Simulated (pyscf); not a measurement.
SiH₂ [singlet] + NH₃ -> HN=SiH₂ + H₂, a concerted two-bond exchange (singlet surface; H–N, H–N broken, N–Si, H–H formed). PySCF, gas phase, ωB97X-D3(BJ)/def2-SVP geometries. Energies in kJ/mol from the separated reactants.

AM1 to PM7: differences of heats of formation from MOPAC, which are fitted to 298 K values and so differ in kind from electronic energies by zero-point and thermal terms. 

Question: In single points PM3 puts the saddle at 86.5 kJ/mol and the reaction energy at -187.0 kJ/mol. Should these be trusted to within a few kcal/mol? Compare with ωB97M-D3(BJ)/def2-TZVP.

Answer: ωB97M-D3(BJ)/def2-TZVP gives ΔE‡ = 211.6 kJ/mol and ΔE = -31.5 kJ/mol. PM3 lies 125.1 kJ/mol under it in the barrier and 155.5 kJ/mol under it in the reaction energy, so on this step it does not hold to within 12.6 kJ/mol. ωB97M-D3(BJ)/def2-TZVP has limits of its own. On the reactant side the descent ends in an adduct with a N–Si contact, 136.5 kJ/mol under the separated species and 350.4 kJ/mol under the saddle at ωB97X-D3(BJ)/def2-TZVP. What is counted as formed (N–Si) is already present as a longer contact in the reactant adduct; forming that adduct is a step of its own. The same reactants have a lower exit, to H₂N–SiH: [singlet] + H₂ (barrier +15.3 kJ/mol at ωB97M-D3(BJ)/def2-TZVP, against +211.6 kJ/mol here). HN=SiH₂ lies 76.0 kJ/mol over its isomer H₂N–SiH: [singlet] (electronic energy, ωB97M-D3(BJ)/def2-TZVP). One saddle was located; it need not be the lowest between these sides. One closed-shell reference is unstable to symmetry breaking; treat the single-reference values with care.
